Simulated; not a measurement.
# Nudged elastic band run: FH₄NSi

The input (input.yaml):

```yaml
crystal:
  periodic: [false, false, false]
  atoms:
    - { symbol: Si, position_ang: [0.126901, -0.053546, 0.13832] }
    - { symbol: H, position_ang: [-0.004345, -0.006574, 1.617141] }
    - { symbol: F, position_ang: [1.725844, -0.186532, -0.169039] }
    - { symbol: H, position_ang: [-0.322, 1.185357, -0.547146] }
    - { symbol: "N", position_ang: [-0.814688, -1.356381, -0.441826] }
    - { symbol: H, position_ang: [-0.818165, -2.257596, 0.024974] }
    - { symbol: H, position_ang: [-1.034048, -1.454229, -1.427926] }
basis:
  gaussian: { orbitals: def2-SVP }
hamiltonian:
  xc: r2scan
neb:
  order_check: false
  images: 7
  f_tol: 0.05
  max_iterations: 60
  final_atoms:
    - { symbol: Si, position_ang: [-0.65039883, -0.01236897, 0.28899218] }
    - { symbol: H, position_ang: [1.32153265, 0.09250502, 1.41226183] }
    - { symbol: F, position_ang: [2.04382001, 0.1036758, 0.80638307] }
    - { symbol: H, position_ang: [-0.59784755, 0.932875, -0.90935448] }
    - { symbol: "N", position_ang: [-1.01648407, -1.42501467, -0.61254713] }
    - { symbol: H, position_ang: [-1.13421876, -2.332337, -0.16756364] }
    - { symbol: H, position_ang: [-1.10690445, -1.48883617, -1.62367383] }
  initial_path:
    images:
      - { positions_ang: [[0.126901, -0.053546, 0.13832], [-0.004345, -0.006574, 1.617141], [1.725844, -0.186532, -0.169039], [-0.322, 1.185357, -0.547146], [-0.814688, -1.356381, -0.441826], [-0.818165, -2.257596, 0.024974], [-1.034048, -1.454229, -1.427926]] }
      - { positions_ang: [[0.09483976, -0.04021021, 0.10446424], [0.21930206, -0.00642851, 1.56362184], [1.72781022, -0.13926471, -0.01596309], [-0.41522904, 1.18700986, -0.52859981], [-0.82515392, -1.38835342, -0.48350006], [-0.96027982, -2.21979352, 0.03536352], [-0.98179027, -1.52246049, -1.48088865]] }
      - { positions_ang: [[0.06277852, -0.02687441, 0.07060849], [0.44294913, -0.00628302, 1.51010268], [1.72977645, -0.09199742, 0.13711282], [-0.50845808, 1.18866271, -0.51005362], [-0.83561983, -1.42032584, -0.52517412], [-1.10239465, -2.18199104, 0.04575305], [-0.92953253, -1.59069197, -1.5338513]] }
      - { positions_ang: [[0.03071727, -0.01353862, 0.03675273], [0.66659619, -0.00613754, 1.45658351], [1.73174267, -0.04473014, 0.29018873], [-0.60168712, 1.19031557, -0.49150743], [-0.84608575, -1.45229826, -0.56684818], [-1.24450947, -2.14418856, 0.05614257], [-0.8772748, -1.65892346, -1.58681395]] }
      - { positions_ang: [[-0.00134397, -0.00020282, 0.00289698], [0.89024326, -0.00599205, 1.40306435], [1.73370889, 0.00253715, 0.44326465], [-0.69491616, 1.19196842, -0.47296124], [-0.85655166, -1.48427067, -0.60852224], [-1.38662429, -2.10638609, 0.0665321], [-0.82501706, -1.72715494, -1.63977659]] }
      - { positions_ang: [[-0.16360768, -0.00324436, 0.07442078], [0.9980656, 0.01863222, 1.40536372], [1.81123667, 0.02782181, 0.53404425], [-0.67064901, 1.12719506, -0.58205955], [-0.89653477, -1.46945667, -0.60952846], [-1.32352291, -2.16287381, 0.00800816], [-0.89548891, -1.66757525, -1.6357509]] }
      - { positions_ang: [[-0.3258714, -0.00628589, 0.14594458], [1.10588795, 0.04325649, 1.40766309], [1.88876445, 0.05310648, 0.62482386], [-0.64638185, 1.06242171, -0.69115786], [-0.93651787, -1.45464267, -0.61053469], [-1.26042153, -2.21936154, -0.05051577], [-0.96596076, -1.60799556, -1.63172521]] }
      - { positions_ang: [[-0.48813511, -0.00932743, 0.21746838], [1.2137103, 0.06788075, 1.40996246], [1.96629223, 0.07839114, 0.71560346], [-0.6221147, 0.99764835, -0.80025617], [-0.97650097, -1.43982867, -0.61154091], [-1.19732014, -2.27584927, -0.10903971], [-1.0364326, -1.54841587, -1.62769952]] }
      - { positions_ang: [[-0.65039883, -0.01236897, 0.28899218], [1.32153265, 0.09250502, 1.41226183], [2.04382001, 0.1036758, 0.80638307], [-0.59784755, 0.932875, -0.90935448], [-1.01648407, -1.42501467, -0.61254713], [-1.13421876, -2.332337, -0.16756364], [-1.10690445, -1.48883617, -1.62367383]] }
```

Run as:

```bash
$ dft run input.yaml --threads 2 --pin off --max-ram 3072MiB --backend cpu --events-out ev --progress --plain --runs-dir out
```

Output, in part (warnings, iteration lines, the closing report on the highest movable image, with atoms numbered from 0):

```
NEB end point (image 0): max|allowed force component| = 5.816e-3 eV/Å (the criterion of neb.relax_end_points is 1.000e-2)
NEB end point (image 8): max|allowed force component| = 2.936e-2 eV/Å (the criterion of neb.relax_end_points is 1.000e-2)
NEB iter   1: max|band force component| = 3.944e0 eV/Å  barrier→ = 4.6199 eV  barrier← = 1.6150 eV  Δτ_max = 0.2000 Å  (235 SCF iters)
NEB iter   2: max|band force component| = 2.282e0 eV/Å  barrier→ = 3.6297 eV  barrier← = 0.6248 eV  Δτ_max = 0.1959 Å  (219 SCF iters)
NEB iter   3: max|band force component| = 1.231e0 eV/Å  barrier→ = 3.3486 eV  barrier← = 0.3437 eV  Δτ_max = 0.1992 Å  (201 SCF iters)
NEB iter   4: max|band force component| = 1.120e0 eV/Å  barrier→ = 3.3401 eV  barrier← = 0.3352 eV  Δτ_max = 0.1052 Å  (208 SCF iters)
NEB iter   5: max|band force component| = 7.240e-1 eV/Å  barrier→ = 3.4219 eV  barrier← = 0.4169 eV  Δτ_max = 0.0381 Å  (200 SCF iters)
NEB iter   6: max|band force component| = 4.929e-1 eV/Å  barrier→ = 3.3872 eV  barrier← = 0.3823 eV  CI = image 5  Δτ_max = 0.0291 Å  (199 SCF iters)
NEB iter   7: max|band force component| = 1.733e-1 eV/Å  barrier→ = 3.3803 eV  barrier← = 0.3753 eV  CI = image 5  Δτ_max = 0.0092 Å  (201 SCF iters)
NEB iter   8: max|band force component| = 5.801e-2 eV/Å  barrier→ = 3.3796 eV  barrier← = 0.3747 eV  CI = image 5  Δτ_max = 0.0081 Å  (206 SCF iters)
NEB iter   9: max|band force component| = 3.004e-2 eV/Å  barrier→ = 3.3794 eV  barrier← = 0.3745 eV  CI = image 5  Δτ_max = 0.0000 Å  (381 SCF iters)
Total energy: -12139.96412315 eV, -446.1354527626 hartree
Atom 0 at    -0.353845     0.004042     0.281080 Å, force     0.004267     0.001197     0.017080 eV/Å
Atom 1 at     0.883008     0.006464     1.359276 Å, force    -0.005857    -0.000463    -0.000595 eV/Å
Atom 2 at     1.688018    -0.036778     0.494371 Å, force    -0.005040     0.002458    -0.006829 eV/Å
Atom 3 at    -0.434617     1.047592    -0.795686 Å, force     0.006857    -0.003198    -0.003029 eV/Å
Atom 4 at    -0.891602    -1.395958    -0.534983 Å, force    -0.001868     0.000472    -0.010130 eV/Å
Atom 5 at    -1.004685    -2.290822    -0.070127 Å, force     0.003372    -0.000048     0.002774 eV/Å
Atom 6 at    -1.026776    -1.464042    -1.539433 Å, force    -0.001731    -0.000418     0.000728 eV/Å
Dipole moment:    -0.357259    -0.320338    -0.180714 e Å
```

The forces met the threshold. Neighbouring images differ by up to 1.2 eV, so the band resolves the path poorly. A vibrational analysis at the climbing image gives one clearly imaginary mode, 1031i cm⁻¹: a first-order saddle point. The orbitals stay closed-shell, which can raise the energy where a bond breaks towards radicals; this wasn't checked here.

Final band (atoms are numbered from 1 in the order of the input):

```csv
image,path coordinate (Å),energy (eV),Si1–H2 (Å),Si1–F3 (Å),H2–F3 (Å)
0,0.00,0.00,1.49,1.63,2.49
1,0.29,0.11,1.48,1.63,2.32
2,0.57,0.60,1.48,1.65,2.04
3,0.86,1.62,1.48,1.72,1.74
4,1.14,2.85,1.52,1.88,1.45
5,1.43,3.38,1.64,2.05,1.18
6,1.73,3.14,1.89,2.31,0.99
7,2.03,3.02,2.15,2.58,0.95
8,2.34,3.00,2.27,2.75,0.94
```

The run took 110 s on 2 threads of Arm Neoverse V1, with other jobs on the host, peak memory 0.13 GiB.
